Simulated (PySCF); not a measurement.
The first ionisation energy along the halogens

All values are computed (PySCF 2.14, energy differences of UHF-based or UKS calculations, no spin-orbit coupling). Values in eV. The last column holds reference values (NIST; (s) semi-empirical, (t) theoretical, else measured). Unmarked ones compare directly (S terms, centres of terms, or small fine structure); those marked * lie between the lowest fine-structure levels and include a spin-orbit shift.

| element | configurations | UHF | M06-2X | PBE0 | MP2 (valence) | CCSD (valence) | CCSD(T) (valence) | reference |
| --- | --- | --- | --- | --- | --- | --- | --- | --- |
| F (def2-SVP, non-relativistic) | [He] 2s2 2p5 → [He] 2s2 2p4 | 15.772 | 17.411 | 17.346 | 16.959 | 16.879 | 16.881 | 17.427 |
| Cl (def2-SVP, non-relativistic) | [Ne] 3s2 3p5 → [Ne] 3s2 3p4 | 11.784 | n/a | 12.905 | 12.328 | 12.263 | 12.262 | 12.974 |
| Br (def2-SVP, non-relativistic) | [Ar] 3d10 4s2 4p5 → [Ar] 3d10 4s2 4p4 | 10.804 | 11.768 | n/a | 11.353 | 11.309 | 11.314 | 11.844 |
| I (def2-SVP with the def2 core potential (28 electrons), ECP) | [Kr] 4d10 5s2 5p5 → [Kr] 4d10 5s2 5p4 | 9.592 | 10.335 | 10.552 | 10.054 | 10.026 | 10.028 | 10.519 |
| At (def2-SVP with the def2 core potential (60 electrons), ECP) | [Xe] 4f14 5d10 6s2 6p5 → [Xe] 4f14 5d10 6s2 6p4 | 9.025 | 9.788 | 9.983 | 9.522 | 9.526 | 9.529 | 9.318 * |

```
           method  elements  mean error (eV)  mean absolute error (eV)  largest error (eV)
              UHF         4           -1.203                     1.203              -1.655
           M06-2X         3           -0.092                     0.092              -0.184
             PBE0         3           -0.039                     0.061              -0.081
    MP2 (valence)         4           -0.517                     0.517              -0.645
   CCSD (valence)         4           -0.572                     0.572              -0.711
CCSD(T) (valence)         4           -0.569                     0.569              -0.711
```

For At a determinant mixes LS terms or the coupling is close to jj, so these rows are model values.

Errors include the incompleteness of the basis and the frozen core.

"Valence" correlates the outer s and p shells and, in groups 3 to 12 and the f block, the outer d or f shell, open or full, or the next shell where the ion has no valence electron left; the wider scheme adds the next inner shell.
